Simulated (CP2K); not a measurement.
# Pade/SZV-MOLOPT-SR-GTH (core potential) run of BH3 (SMILES B)

What is the energy change on altering one bond length of BH3 at Pade/SZV-MOLOPT-SR-GTH (core potential)? 

Program for the calculation: CP2K 2026.2.

### Step 1. The structure to begin with

BH3: 4 atoms, total charge 0, spin state singlet. SMILES: `B`. Geometry: relaxed at PBE0-D4/def2-TZVP.

Bond lengths: B1–H2 1.193 Å, B1–H3 1.193 Å, B1–H4 1.193 Å. Angles: H2–B1–H3 120.0°, H2–B1–H4 120.0°, H3–B1–H4 120.0°.

### Step 2. The energy at Pade/SZV-MOLOPT-SR-GTH (core potential)

molecule.xyz reads:

```xyz
4

B      0.013900    -0.015100    -0.005100
H      0.982200     0.381700     0.568800
H     -0.276200    -1.171800     0.043000
H     -0.664400     0.744900    -0.626900
```

gas.inp reads:

```
&GLOBAL
   PROJECT gas
   RUN_TYPE ENERGY
   PRINT_LEVEL MEDIUM
&END GLOBAL

&FORCE_EVAL
   METHOD QS
   &DFT
      BASIS_SET_FILE_NAME BASIS_MOLOPT
      POTENTIAL_FILE_NAME GTH_POTENTIALS
      ! Quickstep
      &QS
         METHOD GPW
         EPS_DEFAULT 1.0E-10
      &END QS
      ! plane-wave cutoff in Ry
      &MGRID
         CUTOFF 400
         REL_CUTOFF 50
         NGRIDS 4
      &END MGRID
      ! no periodic images
      &POISSON
         PERIODIC NONE
         POISSON_SOLVER WAVELET
      &END POISSON
      &SCF
         SCF_GUESS ATOMIC
         EPS_SCF 1.0E-06
         MAX_SCF 150
         ADDED_MOS 5
         &DIAGONALIZATION
            ALGORITHM STANDARD
         &END DIAGONALIZATION
         &MIXING
            METHOD BROYDEN_MIXING
            ALPHA 0.4
            NBUFFER 8
         &END MIXING
      &END SCF
      ! functional
      &XC
         &XC_FUNCTIONAL PADE
         &END XC_FUNCTIONAL
      &END XC
      &PRINT
         &MOMENTS
            PERIODIC F
            REFERENCE COM
            MAX_MOMENT 1
         &END MOMENTS
         &MO ON
            ENERGIES T
            OCCUPATION_NUMBERS T
            NDIGITS 6
            &EACH
               QS_SCF 0
            &END EACH
            ADD_LAST NUMERIC
         &END MO
         &HIRSHFELD OFF
         &END HIRSHFELD
      &END PRINT
   &END DFT
   &SUBSYS
      &CELL
         ABC 11.9 11.9 11.9
         PERIODIC NONE
      &END CELL
      &TOPOLOGY
         COORD_FILE_NAME molecule.xyz
         COORD_FILE_FORMAT XYZ
         &CENTER_COORDINATES
         &END CENTER_COORDINATES
      &END TOPOLOGY
      &KIND B
         BASIS_SET SZV-MOLOPT-SR-GTH-q3
         POTENTIAL GTH-PADE-q3
      &END KIND
      &KIND H
         BASIS_SET SZV-MOLOPT-SR-GTH-q1
         POTENTIAL GTH-PADE-q1
      &END KIND
   &END SUBSYS
&END FORCE_EVAL
```

Launch:

```sh
$ OMP_NUM_THREADS=1 cp2k.psmp -i gas.inp -o gas.out
```

Output:

```text
CP2K| version string:                                       CP2K version 2026.2
[...]
 GLOBAL| Method name                                                        CP2K
[...]
 GLOBAL| Run type                                                         ENERGY
[...]
 *** WARNING in qs_environment.F:2210 :: More added MOs requested than     ***
 *** available. The full set of unoccupied MOs will be used. Use           ***
 *** 'ADDED_MOS -1' to always use all available MOs and to get rid of this ***
[...]
 DFT| Spin restricted Kohn-Sham (RKS) calculation                            RKS
 DFT| Multiplicity                                                             1
[...]
 DFT| Charge                                                                   0
[...]
 FUNCTIONAL| PADE:
 QS| Method:                                                                 GPW
[...]
 QS| Density cutoff [a.u.]:                                                200.0
[...]
 QS| Relative density cutoff [a.u.]:                                        25.0
[...]
                             - Atoms:                                          4
[...]
                             - Spherical basis functions:                      7
[...]
 Number of electrons:                                                          6
[...]
     1 NoMix/Diag. 0.40E+00    2.3     1.22491487        -3.9658138207 -3.97E+00
[...]
    12 Broy./Diag. 0.40E+00    2.1     0.00000091        -4.4907464034  9.36E-07
  *** SCF run converged in    12 steps ***
[...]
  Overlap energy of the core charge distribution:               0.00000939975999
  Self energy of the core charge distribution:                -10.08226348777867
  Core Hamiltonian energy:                                      3.51012983702236
  Hartree energy:                                               4.11472489915109
  Exchange-correlation energy:                                 -2.03334705153265
  Total energy:                                                -4.49074640337788
[...]
                     Mulliken Population Analysis
 #  Atom  Element  Kind  Atomic population                           Net charge
       1     B        1          3.230165                             -0.230165
       2     H        2          0.923279                              0.076721
       3     H        2          0.923278                              0.076722
       4     H        2          0.923279                              0.076721
 # Total charge                              6.000000                  0.000000
[...]
  Dipole moment [Debye]
    X=  0.8293236E-04 Y= -0.2695659E-04 Z= -0.1127539E-03  Total=      0.0001425
 ENERGY| Total FORCE_EVAL ( QS ) energy [hartree]             -4.490746403377882
[...]
```

Wall time 26 s (1 thread of Intel Xeon Platinum 8375C at 2.90GHz (Ice Lake), shared host); peak memory 2 GiB.

### Step 3. The distorted shape, same level

molecule.xyz reads:

```xyz
4

B      0.158940     0.563211    -0.029148
H      1.127240     0.960011     0.544752
H     -0.276200    -1.171800     0.043000
H     -0.519360     1.323211    -0.650948
```

run.inp reads:

```
&GLOBAL
  PROJECT run
  RUN_TYPE ENERGY
  PRINT_LEVEL MEDIUM
&END GLOBAL
&FORCE_EVAL
  METHOD QS
  &DFT
    BASIS_SET_FILE_NAME BASIS_MOLOPT
    POTENTIAL_FILE_NAME GTH_POTENTIALS
    CHARGE 0
    MULTIPLICITY 1
    ! Quickstep
    &QS
      METHOD GPW
      EPS_DEFAULT 1.0E-10
    &END QS
    ! plane-wave cutoff in Ry
    &MGRID
      CUTOFF 400
      REL_CUTOFF 50
      NGRIDS 4
    &END MGRID
    &POISSON
      PERIODIC NONE
      POISSON_SOLVER WAVELET
    &END POISSON
    &SCF
      SCF_GUESS ATOMIC
      EPS_SCF 1.0E-06
      MAX_SCF 30
      &OT ON
        MINIMIZER DIIS
        PRECONDITIONER FULL_ALL
      &END OT
      &OUTER_SCF
        EPS_SCF 1.0E-06
        MAX_SCF 10
      &END OUTER_SCF
    &END SCF
    &XC
      &XC_FUNCTIONAL PADE
      &END XC_FUNCTIONAL
    &END XC
    &PRINT
      &MOMENTS
        PERIODIC F
        REFERENCE COM
        MAX_MOMENT 1
      &END MOMENTS
      &MO_CUBES
        NLUMO 3
        NHOMO -1
        WRITE_CUBE F
      &END MO_CUBES
      &HIRSHFELD OFF
      &END HIRSHFELD
    &END PRINT
  &END DFT
  ! structure
  &SUBSYS
    &CELL
      ABC [angstrom] 12.5 12.5 12.5
      PERIODIC NONE
    &END CELL
    &TOPOLOGY
      COORD_FILE_NAME molecule.xyz
      COORD_FILE_FORMAT XYZ
      &CENTER_COORDINATES
      &END CENTER_COORDINATES
    &END TOPOLOGY
    &KIND B
      BASIS_SET SZV-MOLOPT-SR-GTH-q3
      POTENTIAL GTH-PADE-q3
    &END KIND
    &KIND H
      BASIS_SET SZV-MOLOPT-SR-GTH-q1
      POTENTIAL GTH-PADE-q1
    &END KIND
  &END SUBSYS
&END FORCE_EVAL
```

Launch:

```sh
$ OMP_NUM_THREADS=1 cp2k.psmp -i run.inp -o run.out
```

Output:

```text
CP2K| version string:                                       CP2K version 2026.2
[...]
 GLOBAL| Method name                                                        CP2K
[...]
 GLOBAL| Run type                                                         ENERGY
[...]
 DFT| Spin restricted Kohn-Sham (RKS) calculation                            RKS
 DFT| Multiplicity                                                             1
[...]
 DFT| Charge                                                                   0
[...]
 FUNCTIONAL| PADE:
 QS| Method:                                                                 GPW
[...]
 QS| Density cutoff [a.u.]:                                                200.0
[...]
 QS| Relative density cutoff [a.u.]:                                        25.0
[...]
                             - Atoms:                                          4
[...]
                             - Spherical basis functions:                      7
[...]
 Number of electrons:                                                          6
[...]
     1 OT DIIS     0.15E+00    3.1     0.37076348        -3.5810973649 -3.58E+00
[...]
     9 OT DIIS     0.15E+00    2.0     0.00000005        -4.3980741584 -1.35E-11
  *** SCF run converged in     9 steps ***
[...]
  Overlap energy of the core charge distribution:               0.00000626748909
  Self energy of the core charge distribution:                -10.08226348777867
  Core Hamiltonian energy:                                      3.44035750445600
  Hartree energy:                                               4.20583201539675
  Exchange-correlation energy:                                 -1.96200645792157
  Total energy:                                                -4.39807415835840
[...]
                     Mulliken Population Analysis
 #  Atom  Element  Kind  Atomic population                           Net charge
       1     B        1          3.199933                             -0.199933
       2     H        2          0.924984                              0.075016
       3     H        2          0.950099                              0.049901
       4     H        2          0.924984                              0.075016
 # Total charge                              6.000000                  0.000000
[...]
  Dipole moment [Debye]
    X=  0.2420211E-01 Y=  0.9626880E-01 Z= -0.4082629E-02  Total=      0.0993483
[...]
 HOMO - LUMO gap [eV] :    4.142166
 ENERGY| Total FORCE_EVAL ( QS ) energy [hartree]             -4.398074158358405
[...]
```

Wall time 3.1 min (1 thread of Intel Xeon Platinum 8375C at 2.90GHz (Ice Lake), shared host); peak memory 1.3 GiB.

### Step 4. Results

At Pade/SZV-MOLOPT-SR-GTH (core potential):

| quantity | value |
| --- | --- |
| first shape: total energy | -4.49075 Eh |
| first shape: dipole moment | 0.00 D |
| first shape: HOMO energy | -7.92 eV |
| first shape: LUMO energy | -1.76 eV |
| first shape: HOMO–LUMO gap | 6.16 eV |
| distorted shape: total energy | -4.39807 Eh |
| distorted shape: dipole moment | 0.10 D |
| distorted shape: HOMO energy | -5.72 eV |
| distorted shape: LUMO energy | -1.58 eV |
| distorted shape: HOMO–LUMO gap | 4.14 eV |
| energy change with the B1–H3 bond stretched from 1.193 to 1.790 Å | 2.522 eV |

With the B1–H3 bond stretched from 1.193 to 1.790 Å the energy rises by 2.52 eV (243 kJ/mol). The first shape isn't relaxed at this level, so the change isn't measured from a minimum. The minimal basis adds a large error of its own.
